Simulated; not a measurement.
Equilibrium volume per atom (Å³/atom) of 20 elemental metals, computed with PBE (plane waves, PAW) and with r²SCAN (PAW). The set holds measured phases with no doubt noted on the run or the magnetic state but for the caveats below. Solids without a value at one level (not run, failed, or a magnetic order lost), or held back for tests, aren't counted.

All rows, in order of the shift (worked out from unrounded values):

```tsv
solid	PBE	r²SCAN	shift (%)
α-phase Ga	20.29	19.19	-5.4
hcp Zn	15.24	14.47	-5.1
body-centred tetragonal In	27.47	26.26	-4.4
hcp Tl	31.43	30.14	-4.1
hcp Cd	22.89	21.99	-4.0
white tin (β-Sn)	28.41	27.59	-2.9
hcp Co	10.86	10.64	-2.1
hcp Ru	13.77	13.49	-2.0
hcp Os	14.28	14.02	-1.8
hcp Re	14.95	14.70	-1.7
hcp Mg	22.95	22.57	-1.6
hcp Tc	14.44	14.20	-1.6
hcp Hf	22.53	22.35	-0.8
hcp Ti	17.39	17.31	-0.5
hcp Lu	29.10	29.01	-0.3
hcp Be	7.91	7.91	0.0
double-hcp La	37.13	37.27	+0.4
hcp Zr	23.39	23.50	+0.5
hcp Sc	24.65	24.92	+1.1
hcp Y	32.88	33.48	+1.8
```

The shift from PBE to r²SCAN has a median of -1.7 %, and eight in ten lie between -4.5 % and +0.5 %; r²SCAN is the larger in 4 of 20.

The program's runs of these crystals have no spin polarisation, but for hcp Co. A magnetic state wasn't tried for hcp Sc, hcp Ti, hcp Y with meta-GGA or hybrid levels, which favour moments.

Density-functional runs with spin start from parallel moments for hcp Co.

Spin–orbit coupling is left out, also for the solids with elements from indium on (body-centred tetragonal In, hcp Os, white tin (β-Sn), double-hcp La, hcp Tl, hcp Re, hcp Hf, hcp Lu); its size isn't shown.

Caveats: PBE's cell of hcp Tl is over a tenth larger than the published one; PBE tends to make heavy p-block metals too large. The program's density-functional and Hartree–Fock values are scalar-relativistic unless marked +SOC, with PAW data made under PBE.

The program is an electronic-structure code.
